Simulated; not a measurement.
1T (CdI2-type) PtS2: smallest direct gap on the k points sampled by level of theory

No measured value is used here.

```csv
level (code),value (eV),cell (Å³/atom)
LDA+SOC,0.80,18.26
BLYP,0.89,18.26
PBEsol+SOC,0.84,18.26
revPBE,1.85,30.47
PBE-D4,0.69,17.38
r²SCAN+SOC,1.43,20.44
r²SCAN-D4,1.13,18.93
B3LYP (VWN-RPA form),2.02,18.26
PBE0-D3(BJ),2.34,17.25
r²SCAN0,3.10,20.65
r²SCANh,1.60,18.26
Hartree–Fock,7.77,18.26
```

At these levels the smallest gap is indirect and lower: LDA+SOC 0.51, BLYP 0.60, PBEsol+SOC 0.56, revPBE 1.73, PBE-D4 0.02, r²SCAN+SOC 1.28, r²SCAN-D4 1.00, B3LYP (VWN-RPA form) 1.56, PBE0-D3(BJ) 1.50, r²SCAN0 2.91, r²SCANh 1.18, Hartree–Fock 6.80 eV. Computed values are for a static lattice. Spin–orbit coupling is included only where a level's name says +SOC; with heavier elements it mostly lowers gaps and can invert bands.  revPBE, r²SCAN+SOC, r²SCAN0: the relaxed cell lies over 5 % above the published volume, where the minimum can be shallow. Under revPBE the layers have moved far apart (c is 8.17 Å, against 5.04 Å in the published cell), so its gap is closer to that of separate layers than to that of the bulk crystal. revPBE, r²SCAN+SOC, r²SCAN0: the cell comes from a level without a dispersion term, which matters for the spacing of layers, chains or molecules. Values are at the level's own equilibrium cell; LDA+SOC, BLYP, PBEsol+SOC, B3LYP (VWN-RPA form), r²SCANh and Hartree–Fock all at the same published cell with the same atomic positions (atoms relaxed with PBEsol). Cutoffs and k meshes differ between the levels. The program's density-functional and Hartree–Fock values are scalar-relativistic unless marked +SOC, with PAW data made under PBE.

The program is a code for electronic structure.
